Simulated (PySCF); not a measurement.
Stepwise substitution at one centre (B Cl-CH3). Gas-phase values, no solvent. Strings in code marks are SMILES.

The brightest of the four lowest singlets (TDA) from two functionals at the same geometries (PBE0-D4/def2-TZVP), both in PySCF: PBE-D3(BJ)/def2-TZVP and PBE0-D4/def2-TZVP. Excitations are Tamm–Dancoff values on a coarser integration grid. The basis has no diffuse functions, so Rydberg states are missing or too high.

```
species                                  PBE-D3(BJ)/def2-TZVP (eV)
---------------------------------------  -------------------------
0 of 3 Cl replaced by CH3 (`ClB(Cl)Cl`)                       6.71
1 of 3 Cl replaced by CH3 (`ClB(Cl)C`)                        6.73
3 of 3 Cl replaced by CH3 (`CB(C)C`)                          7.30
```

### Question
What does PBE0-D4/def2-TZVP give for each?

### Answer

- 0 of 3 Cl replaced by CH3 (`ClB(Cl)Cl`): 7.22
- 1 of 3 Cl replaced by CH3 (`ClB(Cl)C`): 7.25
- 3 of 3 Cl replaced by CH3 (`CB(C)C`): 8.10
Over these rows, drawn at random from the members with no instability flagged (it was tested for open shells, ions and some series alone), PBE minus PBE0-D4: mean -0.61 eV, from -0.80 eV to -0.51 eV.
